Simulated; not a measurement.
## AlAs, singlet: the ladder up to full CI

Geometry: a point of a stretch scan, not a stationary point.

```yaml
atoms:
  - { symbol: Al, position_ang: [0.0000, 0.0000, 0.0000] }
  - { symbol: As, position_ang: [0.0000, 0.0000, 1.7380] }
```

Basis 6-31G (Cartesian d functions). Correlated methods freeze the noble-gas cores and the filled d shells of p-block atoms, which leaves 8 electrons in 23 orbitals. Prefix R: restricted or restricted open-shell reference; prefix U: unrestricted. Active spaces: pair = (2e, 2o) about the gap; valence = (8e, 8o) chosen from the atoms' valence shells. No spin–orbit coupling is included, and no scalar relativity.

Full CI is exact within this basis and frozen core; it isn't the basis-set limit. The frozen core follows each run's orbitals, which can shift R against U totals by a few meV for light atoms and by up to 0.1 eV past Ca.

The UHF ⟨S²⟩ is 0.822. The T1 diagnostic (RCCSD) is 0.0295. The largest doubles amplitude (RCCSD) is 0.191.

```tsv
level	E − E(full CI) (kJ/mol)	share of correlation (%)	wall time
RHF	329.4	0.00	–
RMP2	48.9	85.15	–
CISD	41.1	87.54	1.6 s
RCCSD	18.6	94.34	–
RCCSD(T)	3.7	98.87	2.3 s
BCCD(T)	3.7	98.89	1.6 s
RCCSDT	1.4	99.57	–
RCCSDT(Q)	-0.1	100.02	3.1 s
RCCSDTQ	0.2	99.93	20 s
CASSCF (pair space)	251.7	23.59	–
NEVPT2 (pair space)	46.3	85.93	2.4 s
MRCISD (pair space)	27.1	91.77	–
MRCISD+Q (pair space)	5.0	98.47	2.6 s
CASSCF (valence space)	72.2	78.08	–
NEVPT2 (valence space)	18.4	94.42	6.5 s
MRCISD (valence space)	2.0	99.38	–
MRCISD+Q (valence space)	0.6	99.81	8 s
```

The correlation energy at full CI, counted from RHF, is -3.414 eV. That run took 2.9 min on 1 thread of Arm Neoverse N1, shared host over 19,602,925 determinants.

Run but not shown, since their state or frozen core can't be matched to the reference's or they repeat it: UHF, UMP2, UCCSD, UCCSD(T), UCCSDT, UCCSDT(Q).

Times hold each run's SCF and search for its determinant on a shared host, so for small cases they say little of a method's own cost; they ran on 1 thread of Arm Neoverse N1.

The full-CI state has the irrep A1 of C2v, in the program's axes (one component, if the state is degenerate).

Natural occupations of full CI about the gap: 1.983 1.926 1.926 1.825 0.159 0.070 0.070 0.011 0.008 0.007; effectively unpaired electrons, Σ n²(2−n)², 0.27.
